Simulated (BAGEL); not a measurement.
# [AlH4]− (SMILES [AlH4-]) at NEVPT2(8,8)/6-31G(d) (density fitting with qzvpp-jkfit, spherical functions)

What is the vertical ionisation energy of [AlH4]− at NEVPT2(8,8)/6-31G* (density fitting with qzvpp-jkfit, spherical functions)? 

Program for the calculation: BAGEL 1.2.2.

### Step 1. The molecule

The species is [AlH4]− (5 atoms), meant as a singlet with charge -1. SMILES: `[AlH4-]`. The shape comes from GFN2-xTB, which is rough for such elements, and wasn't checked as a minimum.

Bond lengths: Al1–H2 1.628 Å, Al1–H3 1.628 Å, Al1–H4 1.628 Å, Al1–H5 1.627 Å. Angles: H2–Al1–H3 109.4°, H2–Al1–H4 109.5°, H2–Al1–H5 109.4°, H3–Al1–H4 109.5°, H3–Al1–H5 109.4°, H4–Al1–H5 109.6°.

### Step 2. The energy at NEVPT2(8,8)/6-31G(d) (density fitting with qzvpp-jkfit, spherical functions)

Input file input.json:

```json
{ "bagel" : [

{
  "title" : "molecule",
  "basis" : "6-31gs.json",
  "df_basis" : "qzvpp-jkfit",
  "angstrom" : true,
  "geometry" : [
    { "atom" : "Al", "xyz" : [   -0.000020,    0.000060,   -0.001080 ] },
    { "atom" : "H", "xyz" : [    1.443510,   -0.504270,    0.556410 ] },
    { "atom" : "H", "xyz" : [   -1.182970,   -0.604500,    0.939130 ] },
    { "atom" : "H", "xyz" : [   -0.203840,   -0.517130,   -1.530710 ] },
    { "atom" : "H", "xyz" : [   -0.056670,    1.625850,    0.036250 ] }
  ]
},
{
  "title" : "hf",
  "charge" : -1
},
{
  "title" : "nevpt2",
  "nstate" : 1,
  "nact" : 8,
  "nclosed" : 5,
  "charge" : -1,
  "maxiter" : 200,
  "natocc" : true,
  "ncore" : 5
}

]}
```

The basis set 6-31G* is read from a file made from the Basis Set Exchange's data (not shown).

The run is started by

```console
BAGEL_NUM_THREADS=1 BAGEL input.json > input.out
```

What it wrote:

```text
* using 1 threads per process

  ===============================================================
  ===============================================================

  *** Geometry ***

  { "atom" : "Al", "xyz" : [     -0.000038,      0.000113,     -0.002041 ] },
  { "atom" : "H", "xyz" : [      2.727839,     -0.952932,      1.051463 ] },
  { "atom" : "H", "xyz" : [     -2.235489,     -1.142339,      1.774698 ] },
  { "atom" : "H", "xyz" : [     -0.385202,     -0.977234,     -2.892623 ] },
  { "atom" : "H", "xyz" : [     -0.107091,      3.072411,      0.068503 ] },

  Number of auxiliary basis functions:      200

  Since a DF basis is specified, we compute 2- and 3-index integrals:
    o Being stored without compression. Storage requirement is 0.001 GB

  Number of basis functions:       26
  Number of electrons      :       17

    * METHOD: MOLECULE                             0.02

  *** RHF ***

  === Nuclear Repulsion ===
    18.1028843584

      * DIIS with orbital gradients will be used.

  === RHF iteration (6-31gs.json) ===
      0       -244.19005825          0.01156455           0.00
      1       -244.21088122          0.00248778           0.00
      2       -244.21191594          0.00031645           0.00
      3       -244.21193830          0.00002581           0.00
      4       -244.21193847          0.00000205           0.00
      5       -244.21193847          0.00000033           0.00
      6       -244.21193847          0.00000005           0.00
      7       -244.21193847          0.00000000           0.00
    * SCF iteration converged.

    * Permanent dipole moment:
           (    0.000099,    -0.000374,     0.004149) a.u.

    * METHOD: HF                                   0.04

    * freezing 5 orbitals
  ---------------------------
      CASSCF calculation
  ---------------------------

    * nstate   :      1
    * nclosed  :      5
    * nact     :      8
    * nvirt    :     13
  === CASSCF iteration (6-31gs.json) ===

    * Using the second-order algorithm

      0  0      -244.21729599     1.29e-03      0.03

      1  0      -244.24384319     4.65e-03      0.04

      2  0      -244.26083966     9.68e-04      0.04

      3  0      -244.26324040     7.64e-04      0.04

      4  0      -244.26336739     4.20e-04      0.04

      5  0      -244.26338038     2.06e-04      0.04

      6  0      -244.26338300     9.81e-05      0.04

      7  0      -244.26338358     4.62e-05      0.04

      8  0      -244.26338370     2.17e-05      0.04

      9  0      -244.26338373     1.02e-05      0.04

     10  0      -244.26338374     4.79e-06      0.04

     11  0      -244.26338374     2.25e-06      0.04

     12  0      -244.26338374     1.05e-06      0.04

     13  0      -244.26338374     4.95e-07      0.04

     14  0      -244.26338374     2.32e-07      0.04

     15  0      -244.26338374     1.09e-07      0.04

     16  0      -244.26338374     5.10e-08      0.03

     17  0      -244.26338374     2.39e-08      0.03

     18  0      -244.26338374     1.12e-08      0.03

     19  0      -244.26338374     5.25e-09      0.03

    * Second-order optimization converged. *

     guess   0:   closed 1111....             open ........

  === FCI iteration ===

      0  0      -244.21104563     3.85e-03      0.00
      1  0      -244.26167296     9.29e-04      0.00
      2  0      -244.26332541     1.81e-04      0.00
      3  0      -244.26338180     3.49e-05      0.00
      4  0      -244.26338367     5.59e-06      0.00
      5  0      -244.26338373     1.38e-06      0.00
      6  0      -244.26338374     3.05e-07      0.00
      7  0      -244.26338374     6.38e-08      0.00
      8  0      -244.26338374     1.64e-08      0.00
      9  0      -244.26338374     3.62e-09      0.00
     10  0      -244.26338374     6.88e-10      0.00
     11  0      -244.26338374     1.53e-10      0.00
     12  0 *    -244.26338374     2.70e-11      0.00

     * ci vector, state   0, <S^2> = -0.0000
       2222....     0.9812056418

  === DF-NEVPT2 calculation ===

    * 3-index integral transformation done
    * assembly done

      NEVPT2 correlation energy:   -0.0262616422      0.01

          (+0)      0.0000000000
          (+0)'     0.0000000000
          (+1)      0.0000000000
          (+1)'     0.0000000000
          (+2)      0.0000000000
          (-1)      0.0000000000
          (-1)'    -0.0078506941
          (-2)     -0.0184109481

      NEVPT2 total energy:       -244.2896453800

    * METHOD: NEVPT2                               6.46

  ===============================================================
```

It took 6.9 s on 1 thread of Arm Neoverse V2, shared host; peak memory 0.54 GiB.

### Step 3. Doublet neutral AlH4 at the same level

input.json, as its differences from that of step 2:

```diff
@@ -17,3 +17,12 @@
   "title" : "hf",
-  "charge" : -1
+  "charge" : 1
+},
+{
+  "title" : "casscf",
+  "nstate" : 1,
+  "nact" : 8,
+  "nclosed" : 5,
+  "nspin" : 1,
+  "maxiter" : 200,
+  "natocc" : true
 },
@@ -24,3 +33,3 @@
   "nclosed" : 5,
-  "charge" : -1,
+  "nspin" : 1,
   "maxiter" : 200,
```

The basis set 6-31G* is read from a file made from the Basis Set Exchange's data (not shown).

The run is started by

```console
BAGEL_NUM_THREADS=1 BAGEL input.json > input.out
```

What it wrote:

```text
* using 1 threads per process

  ===============================================================
  ===============================================================

  *** Geometry ***

  { "atom" : "Al", "xyz" : [     -0.000038,      0.000113,     -0.002041 ] },
  { "atom" : "H", "xyz" : [      2.727839,     -0.952932,      1.051463 ] },
  { "atom" : "H", "xyz" : [     -2.235489,     -1.142339,      1.774698 ] },
  { "atom" : "H", "xyz" : [     -0.385202,     -0.977234,     -2.892623 ] },
  { "atom" : "H", "xyz" : [     -0.107091,      3.072411,      0.068503 ] },

  Number of auxiliary basis functions:      200

  Since a DF basis is specified, we compute 2- and 3-index integrals:
    o Being stored without compression. Storage requirement is 0.001 GB

  Number of basis functions:       26
  Number of electrons      :       17

    * METHOD: MOLECULE                             0.02

  *** RHF ***

  === Nuclear Repulsion ===
    18.1028843584

      * DIIS with orbital gradients will be used.

  === RHF iteration (6-31gs.json) ===
      0       -243.47124844          0.01903188           0.00
      1       -243.53111756          0.00790719           0.00
      2       -243.54883470          0.00788548           0.00
      3       -243.55875141          0.00725593           0.00
      4       -243.57655569          0.00236590           0.00
      5       -243.57709776          0.00142771           0.00
      6       -243.57761319          0.00024863           0.00
      7       -243.57761846          0.00009314           0.00
      8       -243.57761965          0.00003070           0.00
      9       -243.57761982          0.00001252           0.00
     10       -243.57761985          0.00000394           0.00
     11       -243.57761986          0.00000116           0.00
     12       -243.57761986          0.00000035           0.00
     13       -243.57761986          0.00000008           0.00
     14       -243.57761986          0.00000003           0.00
     15       -243.57761986          0.00000001           0.00
    * SCF iteration converged.

    * Permanent dipole moment:
           (   -0.002012,     0.002142,    -0.002802) a.u.

    * METHOD: HF                                   0.04

  ---------------------------
      CASSCF calculation
  ---------------------------

    * nstate   :      1
    * nclosed  :      5
    * nact     :      8
    * nvirt    :     13
  === CASSCF iteration (6-31gs.json) ===

    * Using the second-order algorithm

      0  0      -244.05284408     1.78e-02      0.04

      1  0      -244.08069856     3.16e-03      0.04

      2  0      -244.09446770     1.65e-03      0.04

      3  0      -244.11414600     1.93e-03      0.04

      4  0      -244.11602468     7.95e-04      0.05

      5  0      -244.11611882     9.57e-04      0.05

      6  0      -244.11621915     1.04e-03      0.05

      7  0      -244.11633943     9.74e-04      0.05

      8  0      -244.11645047     7.79e-04      0.05

      9  0      -244.11652834     5.55e-04      0.05

     10  0      -244.11657246     3.73e-04      0.05

     11  0      -244.11659489     2.47e-04      0.04

     12  0      -244.11660611     1.66e-04      0.05

     13  0      -244.11661187     1.14e-04      0.05

     14  0      -244.11661492     8.03e-05      0.04

     15  0      -244.11661658     5.76e-05      0.05

     16  0      -244.11661749     4.19e-05      0.05

     17  0      -244.11661799     3.08e-05      0.05

     18  0      -244.11661828     2.28e-05      0.05

     19  0      -244.11661843     1.69e-05      0.05

     20  0      -244.11661852     1.26e-05      0.05

     21  0      -244.11661857     9.39e-06      0.05

     22  0      -244.11661860     7.02e-06      0.05

     23  0      -244.11661861     5.24e-06      0.05

     24  0      -244.11661862     3.92e-06      0.05

     25  0      -244.11661863     2.94e-06      0.05

     26  0      -244.11661863     2.20e-06      0.05

     27  0      -244.11661863     1.65e-06      0.05

     28  0      -244.11661863     1.23e-06      0.05

     29  0      -244.11661863     9.24e-07      0.05

     30  0      -244.11661863     6.92e-07      0.05

     31  0      -244.11661863     5.19e-07      0.05

     32  0      -244.11661863     3.89e-07      0.05

     33  0      -244.11661863     2.91e-07      0.05

     34  0      -244.11661863     2.18e-07      0.05

     35  0      -244.11661863     1.64e-07      0.05

     36  0      -244.11661863     1.23e-07      0.05

     37  0      -244.11661863     9.20e-08      0.04

     38  0      -244.11661863     6.90e-08      0.04

     39  0      -244.11661863     5.17e-08      0.04

     40  0      -244.11661863     3.88e-08      0.04

     41  0      -244.11661863     2.91e-08      0.04

     42  0      -244.11661863     2.18e-08      0.04

     43  0      -244.11661863     1.64e-08      0.04

     44  0      -244.11661863     1.23e-08      0.04

     45  0      -244.11661863     9.21e-09      0.04

    * Second-order optimization converged. *

     guess   0:   closed 111.....             open ...1....

  === FCI iteration ===

      0  0      -244.05948303     4.01e-03      0.00
      1  0      -244.11100005     1.34e-03      0.00
      2  0      -244.11588063     4.55e-04      0.00
      3  0      -244.11644677     1.75e-04      0.00
      4  0      -244.11656416     1.15e-04      0.00
      5  0      -244.11661266     5.08e-05      0.00
      6  0      -244.11661801     1.41e-05      0.00
      7  0      -244.11661850     4.90e-06      0.00
      8  0      -244.11661856     1.72e-06      0.00
      9  0      -244.11661857     1.37e-06      0.00
     10  0      -244.11661859     2.11e-06      0.00
     11  0      -244.11661862     1.96e-06      0.00
     12  0      -244.11661863     8.73e-07      0.00
     13  0      -244.11661863     2.63e-07      0.00
     14  0      -244.11661863     8.58e-08      0.00
     15  0      -244.11661863     2.98e-08      0.00
     16  0      -244.11661863     1.67e-08      0.00
     17  0      -244.11661863     2.89e-08      0.00
     18  0      -244.11661863     2.53e-08      0.00
     19  0      -244.11661863     9.31e-09      0.00
    ** throwing out 1 trial vectors **
     20  0      -244.11661863     3.12e-09      0.00
    ** throwing out 1 trial vectors **
     21  0      -244.11661863     1.07e-09      0.00
    ** throwing out 1 trial vectors **
     22  0      -244.11661863     3.29e-10      0.00
    ** throwing out 1 trial vectors **
     23  0 *    -244.11661863     9.55e-11      0.00

     * ci vector, state   0, <S^2> = 0.7500
       222a....     0.9723884465
       a22b...a    -0.0628629247
       22.a.2..     0.0551575734
       2.2a..2.     0.0548314324
       22.a2...     0.0500886383

    * METHOD: CASSCF                               2.10

    * freezing 5 orbitals

  === DF-NEVPT2 calculation ===

    * 3-index integral transformation done
    * assembly done

      NEVPT2 correlation energy:   -0.0225123374      0.01

          (+0)      0.0000000000
          (+0)'     0.0000000000
          (+1)      0.0000000000
          (+1)'     0.0000000000
          (+2)      0.0000000000
          (-1)      0.0000000000
          (-1)'    -0.0104073963
          (-2)     -0.0121049411

      NEVPT2 total energy:       -244.1391309691

    * METHOD: NEVPT2                               5.44

  ===============================================================
```

Run time: 7.8 s. Hardware: 1 thread of Arm Neoverse V2, shared host; peak memory 0.52 GiB.

### Step 4. Outcome

At NEVPT2(8,8)/6-31G* (density fitting with qzvpp-jkfit, spherical functions), 5 core orbitals frozen:

```
                                           quantity          value
                      singlet [AlH4]−: total energy  -244.28965 Eh
                 doublet neutral AlH4: total energy  -244.13913 Eh
vertical detachment energy (to the doublet neutral)       4.096 eV
```

Removing an electron at fixed nuclei costs 4.10 eV (395 kJ/mol).
